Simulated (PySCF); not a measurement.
C₄H₃ClO.
Atom-mapped SMILES: `[CH3:1][C:2]#[C:3][C:4](=[O:5])[Cl:6]` (hydrogens: H7, H8, H9 on C1)

Structure used (PBE0-D3(BJ)/def2-SVP), in Å, numbered top down from 1:
```
atom  x, y, z in Å
C1    -0.6651   -0.2048    0.7217
C2     0.3089    0.0806   -0.3101
C3     1.1277    0.3201   -1.1741
C4     2.0856    0.6262   -2.1935
O5     2.4712    1.7013   -2.5173
Cl6    2.6826   -0.8517   -2.9901
H7    -1.0516    0.7215    1.1724
H8    -1.5127   -0.7703    0.3044
H9    -0.2127   -0.8169    1.5176
```

The closed-shell ground state was solved at several levels (PySCF, density fitting, gas phase, non-relativistic).

| level | basis functions | HOMO (eV) | LUMO (eV) | gap (eV) | dipole (D) |
| --- | --- | --- | --- | --- | --- |
| CAM-B3LYP/def2-SVPD | 154 | -9.71 | -1.08 | 8.63 | 4.45 |
| PBE0/pcSseg-1 | 124 | -8.33 | -2.11 | 6.22 | 4.52 |

Task: What might mPW1PW91/pcSseg-2 (265 basis functions) give for the same quantities?

Result: HOMO -8.32 eV, LUMO -2.15 eV, gap 6.17 eV, dipole 4.50 D.

Task: Over all these levels, which gives the widest orbital gap and which the narrowest?

Result: CAM-B3LYP/def2-SVPD (range-separated hybrid) has the widest, 8.63 eV, and mPW1PW91/pcSseg-2 (global hybrid, 25 % exact exchange) the narrowest, 6.17 eV. Functional and basis both differ between the two, so the spread mixes both effects.

Task: How far do the dipole and the HOMO energy spread over the levels?

Result: The dipole runs from 4.45 to 4.52 D (mean 4.49 D) and the HOMO from -9.71 to -8.32 eV.

Wall time of the runs with 9 atoms in the input: PBE0/pcSseg-1 NMR shielding, 12 s; mPW1PW91/pcSseg-2 NMR shielding, 31 s; TDDFT CAM-B3LYP/def2-SVPD, 2.2 min. They ran on one thread of Arm Neoverse V2. The times give a sense of scale, and aren't a controlled comparison. The hosts were shared with other jobs.
